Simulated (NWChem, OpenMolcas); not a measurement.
**How basis sets differ on [CF3]− (SMILES F[C-](F)F)**

[CF3]− has 4 atoms, charge -1, and is taken as a singlet. SMILES: `F[C-](F)F`. Geometry: relaxed at PBE0-D4/def2-TZVPD.

Each level gives the vertical detachment energy (to the doublet neutral) (eV). The values are calculated.

```
                            level      kind     program  value (eV)  CPU time (all runs)
                   r2SCAN/LANL2DZ  meta-GGA      NWChem        2.48                7.7 s
                     r2SCAN/MIDI!  meta-GGA      NWChem        1.02                8.4 s
                 r2SCAN/jorge-DZP  meta-GGA      NWChem        2.07                 14 s
                 r2SCAN/jorge-TZP  meta-GGA      NWChem        2.23                 59 s
                      r2SCAN/MINI  meta-GGA      NWChem        1.43                4.9 s
                    r2SCAN/STO-3G  meta-GGA  OpenMolcas       -3.89                    -
r2SCAN/SBKJC-VDZ (core potential)  meta-GGA      NWChem        2.64                7.7 s
               r2SCAN/DGauss-DZVP  meta-GGA      NWChem        2.33                 15 s
                   r2SCAN/cc-pVTZ  meta-GGA  OpenMolcas        2.14                    -
```

Where it was recorded, the anion's HOMO is positive in r2SCAN/STO-3G, r2SCAN/cc-pVTZ: a fault of the level (basis or self-interaction), which says nothing on whether the real anion is bound. Sets without diffuse functions describe the anion poorly. The values span -3.89 to 2.64 eV. CPU times are rough (shared hosts, several kinds of processor).

Wall times with 4 atoms in the input: NWChem (14 runs), 1.6 to 31 s each. They ran on one thread of various Arm Neoverse and Intel Xeon processors. The machines were shared with other jobs.
